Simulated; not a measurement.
Ideal-gas functions of `NC=C=O` at 800 K and 1 bar, from a frequency run at PBE0-D4/def2-TZVP.

Molar mass 57.05 g/mol, point group Cs (symmetry number 1), electronic degeneracy 1, moments of inertia 12.631, 105.842, 115.723 u Å². Harmonic wavenumbers (cm⁻¹, unscaled): 163, 203, 575, 606, 689, 723, 1071, 1201, 1219, 1403, 1654, 2223, 3189, 3548, 3631.

Use S(trans) = R[1.5 ln M + 2.5 ln T − 1.1517]; rotational temperatures θ = 24.2544 K / I; S(rot) = R[ln(√π/σ · √(T³/θAθBθC)) + 1.5]; for each mode x = 1.438777 ν̃/T, S = R[x/(eˣ − 1) − ln(1 − e⁻ˣ)] and H = RT x/(eˣ − 1); 1 cm⁻¹ = 0.0119627 kJ/mol; R = 8.31446 J/(mol·K).

**Question.** By hand: the entropy, in J/(mol·K).

**Answer.** Translation 179.8. Rotation: θ = 1.9202, 0.2292, 0.2096 K, giving 110.5. Vibration, mode by mode: 18.55, 16.74, 8.40, 8.00, 7.04, 6.69, 4.04, 3.36, 3.28, 2.52, 1.77, 0.78, 0.18, 0.10, 0.09, in all 81.5. Electronic 0.0. Sum 371.8 J/(mol·K).

**Question.** By hand: H − E and G − E in kJ/mol, counted from the electronic energy.

**Answer.** Zero-point energy ½ × 22098 × 0.0119627 = 132.2; thermal vibration 34.5; translation, rotation and pV give 4 RT = 26.6. H − E = 193.3 kJ/mol, and G − E = 193.3 − 800 × 371.8/1000 = -104.1 kJ/mol.

Vibration gives 22 % of the entropy. The sum counts one conformer and one mirror image; others add a mixing term.

Wall-clock times of runs on this molecule (7 atoms): PBE0-D4/def2-TZVP relaxation, 15 s; PBE0-D4/def2-TZVP vibrational analysis, 47 s. They ran on 2 threads of Arm Neoverse V2. The hosts were shared with other jobs. The program was a development build.
